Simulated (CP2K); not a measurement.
**C5H6 (2-methyl-1-buten-3-yne): GFN1-xTB**

Aim: the energy change on altering one bond length of C5H6 (2-methyl-1-buten-3-yne) at GFN1-xTB, from 2 runs. 

The calculation is run with CP2K 2026.2.

**1. The molecule**

C5H6: 11 atoms, total charge 0, spin state singlet. As SMILES, `C#CC(=C)C`. The shape is that of a PBE0-D4/def2-TZVP optimisation.

Bond lengths: C1–C2 1.203 Å, C2–C3 1.426 Å, C3–C4 1.335 Å, C3–C5 1.500 Å, C1–H6 1.064 Å, C4–H7 1.084 Å, C4–H8 1.082 Å, C5–H9 1.093 Å, C5–H10 1.093 Å, C5–H11 1.090 Å. Some angles: C1–C2–C3 177.6°, C2–C3–C4 120.8°, C2–C3–C5 116.1°, C4–C3–C5 123.1°, C2–C1–H6 179.2°, C3–C4–H7 120.7°, C3–C4–H8 121.4°, C3–C5–H9 110.6°, C3–C5–H10 110.6°, C3–C5–H11 110.8°.

**2. A single-point energy at GFN1-xTB**

Input file run.inp:

```
&GLOBAL
  PROJECT_NAME run
  RUN_TYPE ENERGY
  PRINT_LEVEL MEDIUM
&END GLOBAL

&FORCE_EVAL
  METHOD Quickstep
  &DFT
    &QS
      METHOD XTB
      EPS_DEFAULT 1.0E-10
      &XTB
        GFN_TYPE TBLITE
        &TBLITE
          METHOD GFN1
        &END TBLITE
        CHECK_ATOMIC_CHARGES F
      &END XTB
    &END QS
    &POISSON
      PERIODIC NONE
      POISSON_SOLVER ANALYTIC
    &END POISSON
    &SCF
      SCF_GUESS ATOMIC
      EPS_SCF 1.0E-07
      MAX_SCF 150
      ADDED_MOS 4
      &DIAGONALIZATION
        ALGORITHM STANDARD
      &END DIAGONALIZATION
      &MIXING
        METHOD DIRECT_P_MIXING
        ALPHA 0.4
      &END MIXING
      &SMEAR ON
        METHOD FERMI_DIRAC
        ELECTRONIC_TEMPERATURE [K] 300
      &END SMEAR
    &END SCF
    &PRINT
      &MOMENTS
        PERIODIC F
        REFERENCE COM
        MAX_MOMENT 1
      &END MOMENTS
      &MO ON
        ENERGIES T
        OCCUPATION_NUMBERS T
        NDIGITS 6
        &EACH
          QS_SCF 0
        &END EACH
        ADD_LAST NUMERIC
      &END MO
      &HIRSHFELD OFF
      &END HIRSHFELD
    &END PRINT
  &END DFT
  &SUBSYS
    &CELL
      ABC 11.7 12.7 10.5
      PERIODIC NONE
    &END CELL
    &COORD
      UNIT bohr
      C     -2.5418706     3.3365004     1.9343237
      C     -1.4866475     1.5798110     0.9503433
      C     -0.1379500    -0.4495658    -0.1993661
      C     -1.3575792    -2.4745964    -1.0788446
      C      2.6767971    -0.1515560    -0.3456309
      H     -3.5014735     4.8768162     2.8007631
      H     -0.3305131    -4.0162349    -1.9524650
      H     -3.3926253    -2.6339003    -0.9459969
      H      3.4820094     0.0759670     1.5429614
      H      3.1722832     1.5401268    -1.4218299
      H      3.5415357    -1.7910824    -1.2455185
    &END COORD
    &TOPOLOGY
      &CENTER_COORDINATES
      &END CENTER_COORDINATES
    &END TOPOLOGY
  &END SUBSYS
&END FORCE_EVAL
```

Launch:

```
$ OMP_NUM_THREADS=1 cp2k.psmp -i run.inp > run.out 2>&1
```

Standard output (excerpt; [...] marks lines left out):

```text
CP2K| version string:                                       CP2K version 2026.2
[...]
 GLOBAL| Method name                                                        CP2K
[...]
 GLOBAL| Run type                                                         ENERGY
[...]
                             - Atoms:                                         11
[...]
                             - Spherical basis functions:                     32
[...]
 Number of electrons:                                                         26
[...]
  *** SCF run converged in    11 steps ***
[...]
  Fermi energy:                                                -0.30173026602801
[...]
 TB_DIPOLE| Moment [Debye]          0.52806387      -0.13389133      -0.12209442
 TB_DIPOLE| Derivative [a.u.]       0.00000000       0.00000000       0.00000000
[...]
 ENERGY| Total FORCE_EVAL ( QS ) energy [hartree]            -13.709296521017727
[...]
```

Wall time 0.24 s (1 thread of Arm Neoverse V2, shared host).

**3. The distorted shape**

Input file qs.inp:

```
&GLOBAL
  PROJECT qs
  RUN_TYPE ENERGY
  PRINT_LEVEL MEDIUM
&END GLOBAL
&FORCE_EVAL
  METHOD QUICKSTEP
  &DFT
    CHARGE 0
    MULTIPLICITY 1
    &QS
      METHOD XTB
      EPS_DEFAULT 1.0E-10
      &XTB
        GFN_TYPE TBLITE
        &TBLITE
          METHOD GFN1
        &END TBLITE
        CHECK_ATOMIC_CHARGES F
      &END XTB
    &END QS
    &POISSON
      PERIODIC NONE
      POISSON_SOLVER ANALYTIC
    &END POISSON
    &SCF
      SCF_GUESS ATOMIC
      EPS_SCF 1.0E-07
      MAX_SCF 150
      ADDED_MOS 4
      &DIAGONALIZATION
        ALGORITHM STANDARD
      &END DIAGONALIZATION
      &MIXING
        METHOD DIRECT_P_MIXING
        ALPHA 0.4
      &END MIXING
      &SMEAR ON
        METHOD FERMI_DIRAC
        ELECTRONIC_TEMPERATURE [K] 300
      &END SMEAR
    &END SCF
    &PRINT
      &MOMENTS
        PERIODIC F
        REFERENCE COM
        MAX_MOMENT 1
      &END MOMENTS
      &MO ON
        ENERGIES T
        OCCUPATION_NUMBERS T
        NDIGITS 6
        &EACH
          QS_SCF 0
        &END EACH
        ADD_LAST NUMERIC
      &END MO
      &HIRSHFELD OFF
      &END HIRSHFELD
    &END PRINT
  &END DFT
  &SUBSYS
    &CELL
      ABC [angstrom] 12.1 13.2 10.8
      PERIODIC NONE
    &END CELL
    &COORD
      UNIT bohr
      C     -3.2161873     4.3511416     2.5091519
      C     -2.1609642     2.5944522     1.5251715
      C     -0.1379500    -0.4495658    -0.1993661
      C     -1.3575792    -2.4745964    -1.0788446
      C      2.6767971    -0.1515560    -0.3456309
      H     -4.1757902     5.8914574     3.3755913
      H     -0.3305131    -4.0162349    -1.9524650
      H     -3.3926253    -2.6339003    -0.9459969
      H      3.4820094     0.0759670     1.5429614
      H      3.1722832     1.5401268    -1.4218299
      H      3.5415357    -1.7910824    -1.2455185
    &END COORD
    &TOPOLOGY
      &CENTER_COORDINATES
      &END CENTER_COORDINATES
    &END TOPOLOGY
  &END SUBSYS
&END FORCE_EVAL
```

Launch:

```
$ OMP_NUM_THREADS=1 cp2k.psmp -i qs.inp > qs.out 2>&1
```

Standard output (excerpt; [...] marks lines left out):

```text
CP2K| version string:                                       CP2K version 2026.2
[...]
 GLOBAL| Method name                                                        CP2K
[...]
 GLOBAL| Run type                                                         ENERGY
[...]
                             - Atoms:                                         11
[...]
                             - Spherical basis functions:                     32
[...]
 Number of electrons:                                                         26
[...]
  *** SCF run converged in    13 steps ***
[...]
  Fermi energy:                                                -0.33352627468140
[...]
 TB_DIPOLE| Moment [Debye]          1.01115518      -0.86392565      -0.53533885
 TB_DIPOLE| Derivative [a.u.]       0.00000000       0.00000000       0.00000000
[...]
 ENERGY| Total FORCE_EVAL ( QS ) energy [hartree]            -13.590874375946614
[...]
```

Run time: 0.22 s. Hardware: 1 thread of Arm Neoverse V2, shared host.

**4. Outcome**

Level: GFN1-xTB.

| quantity | value |
| --- | --- |
| first shape: total energy | -13.70930 Eh |
| first shape: dipole moment (from atomic charges alone) | 0.56 D |
| first shape: HOMO energy | -11.52 eV |
| first shape: LUMO energy | -7.31 eV |
| first shape: HOMO–LUMO gap | 4.21 eV |
| distorted shape: total energy | -13.59087 Eh |
| distorted shape: dipole moment (from atomic charges alone) | 1.43 D |
| distorted shape: HOMO energy | -11.97 eV |
| distorted shape: LUMO energy | -8.18 eV |
| distorted shape: HOMO–LUMO gap | 3.79 eV |
| energy change with the C2–C3 bond stretched from 1.426 to 2.139 Å | 3.222 eV |

**Reading.** With the C2–C3 bond stretched from 1.426 to 2.139 Å the energy rises by 3.22 eV (311 kJ/mol). The first shape isn't relaxed at this level, so the change isn't measured from a minimum. A restricted reference can't describe the breaking bond well at this length. The dipole (first shape) comes from point charges on the atoms alone, without atomic dipoles, so it is partial. The dipole (distorted shape) comes from point charges on the atoms alone, without atomic dipoles, so it is partial.
